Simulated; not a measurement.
Input file for the program: FCI/6-31G on SiH4 (SMILES [SiH4]), a point of a bond scan (R = 1.332 Å).

Input:
```yaml
crystal:
  periodic: [false, false, false]
  atoms:
    - {symbol: Si, position_ang: [0.00000000, -0.00000000, -0.00000000]}
    - {symbol: H, position_ang: [-0.16527666, -1.03171399, -0.82652058]}
    - {symbol: H, position_ang: [-0.73864197, 1.17247397, -0.52050995]}
    - {symbol: H, position_ang: [1.44017280, 0.32787109, 0.09808491]}
    - {symbol: H, position_ang: [-0.51789009, -0.35399618, 1.34078124]}
basis:
  gaussian:
    orbitals: 6-31G
magnetization: {spin_polarized: false}
correlation: {method: fci, electrons: outside_noble_gas}
```

Program output:

```
WARN dft: RAYON_NUM_THREADS=1 ignored (pool sized by the plan → 1); use --threads N
Functional definition: HF
integrals: 0.00 GiB planned
461 factors; integrals over basis functions are off by at most 4.0e-8 eV
mean field: 0.05 GiB planned
mean field evaluation 1: about -7922.6279 eV, gradient 7.5e0 eV
mean field evaluation 2: about -7922.6316 eV, gradient 7.5e0 eV
mean field evaluation 4: about -7922.9415 eV, gradient 1.9e-1 eV
mean field evaluation 8: about -7922.9419 eV, gradient 2.8e-4 eV
mean field -7922.94188108 eV, -291.1627437667 hartree, gradient 1.3e-6 eV, S^2 0.000000; 0 other end points of the search recorded, 0 dependent functions left out
5 core orbitals not correlated
reference -7922.94188108 eV, -291.1627437667 hartree; 4, 4 occupied and 12, 12 virtual orbitals, 461 factors
configuration interaction: 0.55 GiB planned
state -7925.22481671 eV, -291.2466401039 hartree
Total energy: -7925.22481671 eV, -291.2466401039 hartree
```

Self-consistency was reached.

Cost: around 6 core-seconds (rough).
